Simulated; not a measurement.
Spin states of NaCl, started from a rough parent molecule geometry. Each multiplicity (1, 3) was relaxed separately from this start (or a copy with other small noise):

```xyz
2

Na    -0.6843    -0.6261    -0.6670
Cl     0.6843     0.6261     0.6670
```

Charge 0. Energies are electronic, without zero-point terms. Runs at multiplicity 5 are not shown (unconverged, doubtful or too high), so this orders the listed states alone. The multiplicity alone is fixed; the spatial state is the one that the search reached.

Results with PBE0/def2-TZVP (unrestricted):

```json
[
 {"state": "singlet", "ΔE (kcal/mol)": "0.0", "<S²>": "0.00", "point group": "C∞v", "bonding": "same bonds", "Hessian": "minimum"},
 {"state": "triplet", "ΔE (kcal/mol)": "92.8", "<S²>": "2.00", "point group": "C∞v", "bonding": "separated Na + Cl (closest contact Na···Cl 4.4 Å), [Cl].[Na]", "Hessian": "shallow minimum of a very loose contact (lowest mode 19 cm⁻¹)"}
]
```

- singlet: Bonds (Å): Na1–Cl2 2.358.
- triplet: Shortest distance (Å): Na1···Cl2 4.37.

triplet: Which piece holds the spin is not read from the run.
triplet: Distances between the pieces and their soft modes are only loosely converged.
